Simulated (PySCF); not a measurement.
The multiplicity was assumed; other spin states weren't computed. The geometry has D6 symmetry (within 0.05 Å) and had no frequency check at the DFT level, so a distortion to lower symmetry isn't ruled out.

Excitations are Tamm–Dancoff values on a coarser integration grid. The basis has no diffuse functions, so Rydberg states are missing or too high.

## C24 cage (charge 0, multiplicity 1)

The numbers are results of CAM-B3LYP-D3(BJ)/def2-SVP (PySCF), not measurements.

The HOMO is -7.26 eV. The dipole moment comes out as 0.00 D, the LUMO is -2.93 eV and the HOMO–LUMO gap is 4.33 eV. The S1 excitation (TDA) comes out as 1.52 eV. The S1 oscillator strength is 0.000, the T1 excitation (TDA) is 0.73 eV and the S1–T1 gap (TDA) comes out as 0.79 eV. The vertical ionisation energy (Delta-SCF) comes out as 7.84 eV and the vertical electron affinity (Delta-SCF) comes out as 2.33 eV. The total energy is -912.7391 Ha and the cost is very roughly 25 core-minutes.

```xyz
24

C      2.2941     0.0786     0.3807
C      1.4166     0.0605     1.6327
C      1.9949    -1.1365    -0.3783
C      1.2148    -1.9473     0.3806
C      0.7599    -1.1972     1.6326
C      1.9815     1.1589    -0.3787
C      0.6558     1.2579     1.6320
C      1.0789     2.0261     0.3797
C      1.2278    -0.7127    -1.6312
C      1.2312     0.7060    -1.6314
C      0.0133    -2.2955    -0.3791
C     -0.0026    -1.4189    -1.6317
C     -0.6575    -1.2572     1.6318
C     -1.0793    -2.0260     0.3793
C     -0.7617     1.1978     1.6313
C     -1.4183    -0.0598     1.6313
C     -0.0129     2.2953    -0.3800
C     -1.2152     1.9474     0.3786
C      0.0043     1.4184    -1.6322
C     -1.2295    -0.7066    -1.6325
C     -1.2260     0.7121    -1.6328
C     -1.9810    -1.1590    -0.3804
C     -2.2945    -0.0784     0.3783
C     -1.9945     1.1363    -0.3808
```
